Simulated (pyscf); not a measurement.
CH₄ (SMILES C) + H₃C–Sn(CH₃)(CH₃)–NH₂ (SMILES [CH3][Sn]([CH3])([CH3])[NH2]) → H₃C–Sn(CH₃)(CH₃)–CH₃ (SMILES [CH3][Sn]([CH3])([CH3])[CH3]) + NH₃ (SMILES N), a four-centre exchange (singlet surface; C–H, N–Sn broken, C–Sn, H–N formed). Optimised with ωB97X-D3(BJ)/def2-SVP in PySCF. Energies in kcal/mol from the separated reactants.

AM1 to PM7: differences of heats of formation from MOPAC, which are fitted to 298 K values and so differ in kind from electronic energies by zero-point and thermal terms. 

Quick AM1 single points give ΔE‡ = 35.8 kcal/mol and ΔE = -6.3 kcal/mol. What does ωB97M-D3(BJ)/def2-TZVP give, and how far is the quick result from it?

ωB97M-D3(BJ)/def2-TZVP gives ΔE‡ = 48.3 kcal/mol and ΔE = +5.4 kcal/mol. AM1 lies 12.5 kcal/mol under it in the barrier and 11.8 kcal/mol under it in the reaction energy, so on this step it does not hold to within 3.0 kcal/mol. ωB97M-D3(BJ)/def2-TZVP has limits of its own. This is the saddle that the search found; another between the same sides may lie lower. In the def2 sets elements past Kr carry core potentials, without spin-orbit coupling.
